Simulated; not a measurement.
Input file for the program: U-wB97X-V/cc-pV(T+d)Z on Cl2, a point of a bond scan (R = 3.020 Å). Files ending in .json are basis or fitting sets from the Basis Set Exchange.

Input:
```yaml
crystal:
  periodic: [false, false, false]
  atoms:
    - {symbol: Cl, position_ang: [-0.00000000, -0.00000000, -1.00673096]}
    - {symbol: Cl, position_ang: [0.00000000, 0.00000000, 2.01346192]}
basis:
  gaussian:
    orbitals: cc-pV_T+d_Z.json
hamiltonian:
  xc: {name: wB97X-V}
magnetization: {spin_polarized: true, initial_magnetization: 0}
```

The head of its log:

```
WARN dft: RAYON_NUM_THREADS=1 ignored (pool sized by the plan → 1); use --threads N
Functional definition: wB97X-V
integrals: 0.03 GiB planned
644 factors; their error is unknown
integrals: 0.06 GiB planned
81 factors; integrals over basis functions are off by at most 1.0e-4 eV
mean field: 0.34 GiB planned
mean field evaluation 1: about -25038.2912 eV, gradient 5.2e0 eV
mean field evaluation 2: about -25038.3998 eV, gradient 1.2e0 eV
```

**Question.** Predict the final total energy.

**Answer.** -920.1812 hartree. Its determinant has ⟨S²⟩ = 0.86, a mixture of spin states.
